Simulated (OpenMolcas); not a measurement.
# HF/ANO-RCC-MB (DKH2) run of C3H6 (cyclopropane)

Wanted: the energy of C3H6 (cyclopropane). 

The results are computed with OpenMolcas 26.06.

### 1 Starting point

C3H6 has 9 atoms, charge 0, and is taken as a singlet. SMILES: `C1CC1`. The shape is that of a PBE0-D4/def2-TZVP optimisation.

Bond lengths: C1–C2 1.497 Å, C1–C3 1.497 Å, C2–C3 1.497 Å, C1–H4 1.083 Å, C1–H5 1.083 Å, C2–H6 1.083 Å, C2–H7 1.083 Å, C3–H8 1.083 Å, C3–H9 1.083 Å. Some angles: C1–C2–C3 60.0°, C2–C1–C3 60.0°, C1–C3–C2 60.0°, C1–C2–H6 118.0°, C1–C2–H7 118.0°, C3–C2–H6 118.0°, C3–C2–H7 118.0°, C2–C1–H4 118.0°, C2–C1–H5 118.0°, C3–C1–H4 118.0°.

### 2 A single-point energy at HF/ANO-RCC-MB (DKH2)

File step1.input:

```
* C3H6 Hartree-Fock

&GATEWAY
 Coord
 9
 bohr
 C     -0.97868916     0.03647171    -1.29635212
 C      1.38346850     0.88741539     0.00736993
 C     -0.34903242    -0.95298888     1.27821075
 H     -2.51976081     1.37231911    -1.46227008
 H     -0.79330703    -1.23663678    -2.88750152
 H      1.44771918     2.80189692     0.72735559
 H      3.17436194     0.19275206    -0.69749791
 H      0.26456166    -2.89865090     1.43675877
 H     -1.46208110    -0.28988399     2.86199022
 Basis
 ANO-RCC-MB
 Group
 NoSym

&SEWARD

&SCF
 PrOrbitals
 1 1
```

Launch:

```console
$ export MOLCAS_MEM=1860
$ pymolcas step1.input > step1.log
```

Standard output:

```text
--- Start Module: gateway ---
[...]
--- Stop Module: gateway /rc=_RC_ALL_IS_WELL_ ---
--- Start Module: seward ---
[...]
      Basis functions           21
--- Stop Module: seward /rc=_RC_ALL_IS_WELL_ ---
[...]
--- Start Module: scf ---
[...]
       Convergence after   8 Iterations
[...]
::    Total SCF energy                               -116.9450236653
[...]
      Total spin, S                                     0.0000000000
[...]
      Total electronic charge=   24.000000
      Total            charge=   -0.000000
[...]
      Dipole Moment (debye):
      Origin of the operator (angstrom)=    0.0098   -0.0051   -0.0019
                   X=  3.2245E-05               Y=  3.5964E-05               Z=  8.7495E-05           Total=  9.9943E-05
      Quadrupole Moment (debye*angstrom):
[...]
--- Stop Module: scf /rc=_RC_ALL_IS_WELL_ ---
[...]
```

It took 2.5 s on 1 thread of Arm Neoverse V1, shared host; peak memory 0.38 GiB.

### 3 Results

At HF/ANO-RCC-MB (DKH2):

```
     quantity          value
 total energy  -116.94502 Eh
dipole moment         0.00 D
  HOMO energy      -13.22 eV
  LUMO energy        9.87 eV
HOMO–LUMO gap       23.10 eV
```
